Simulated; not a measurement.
Input for the program: R-CCSD(T)/aug-cc-pV(T+d)Z on C2H2 (SMILES C#C) with ghost functions, monomers drawn apart or pushed together. Files ending in .json are basis or fitting sets from the Basis Set Exchange.

Input:
```yaml
crystal:
  periodic: [false, false, false]
  atoms:
    - {symbol: C, position_ang: [-0.51234001, 0.75207879, 0.16926741]}
    - {symbol: C, position_ang: [-0.53787904, -0.43811175, 0.04183468]}
    - {symbol: H, position_ang: [-0.48873917, 1.80894133, 0.28203755]}
    - {symbol: H, position_ang: [-0.55901637, -1.49513684, -0.06996272]}
basis:
  gaussian:
    orbitals: aug-cc-pV_T+d_Z.json
    ghost_atoms:
      - {symbol: S, position_ang: [0.88416252, -0.31588944, 3.45542670]}
      - {symbol: H, position_ang: [-0.36959385, -0.33131576, 3.93525612]}
      - {symbol: H, position_ang: [0.46200822, -0.11838039, 2.19440821]}
magnetization: {spin_polarized: false}
correlation: {method: ccsd_t, electrons: outside_noble_gas}
scf: {lower_state_search: off}
```

The log:

```
WARN dft: RAYON_NUM_THREADS=2 ignored (pool sized by the plan → 2); use --threads N
Functional definition: HF
these checks for a lower state are left out or cut short: stability, starts, cluster_reference, orbital_swaps, neighbouring_geometries, increment
integrals: 1.40 GiB planned
1360 factors; integrals over basis functions are off by at most 1.0e-3 eV
mean field: 0.65 GiB planned
mean field evaluation 1: about -2089.5654 eV, gradient 2.5e1 eV
mean field evaluation 2: about -2089.5665 eV, gradient 2.5e1 eV
mean field evaluation 4: about -2091.2022 eV, gradient 1.8e0 eV
mean field evaluation 8: about -2091.2136 eV, gradient 4.7e-5 eV
mean field -2091.21355872 eV, -76.8506808074 hartree, gradient 2.1e-6 eV, S^2 0.000000; 0 other end points of the search recorded, 0 dependent functions left out
2 core orbitals not correlated
reference -2091.21355872 eV, -76.8506808074 hartree; 5, 5 occupied and 232, 232 virtual orbitals, 1360 factors
second order -8.52746469 eV of doubles, -0.00000000 eV of singles
coupled cluster: 4.45 GiB planned
cycle   1  -8.51567948 eV  change    1.2e-2 eV  update   7.1e-2
cycle   2  -8.77523055 eV  change   -2.6e-1 eV  update   2.2e-2
cycle   3  -8.83418017 eV  change   -5.9e-2 eV  update   1.1e-2
cycle   4  -8.83622814 eV  change   -2.0e-3 eV  update   3.0e-3
cycle   5  -8.83816137 eV  change   -1.9e-3 eV  update   8.4e-4
cycle   6  -8.83833019 eV  change   -1.7e-4 eV  update   2.1e-4
cycle   7  -8.83838036 eV  change   -5.0e-5 eV  update   5.1e-5
cycle   8  -8.83841149 eV  change   -3.1e-5 eV  update   1.8e-5
cycle   9  -8.83841374 eV  change   -2.2e-6 eV  update   4.8e-6
perturbative correction -0.45591521 eV, -0.0167545749 hartree
Total energy: -2100.50788766 eV, -77.1922410962 hartree
Checks for a lower state left out: stability, starts, cluster_reference, orbital_swaps, neighbouring_geometries, increment
```

The calculation finished and met its thresholds.

Cost: around 50 core-seconds (rough).
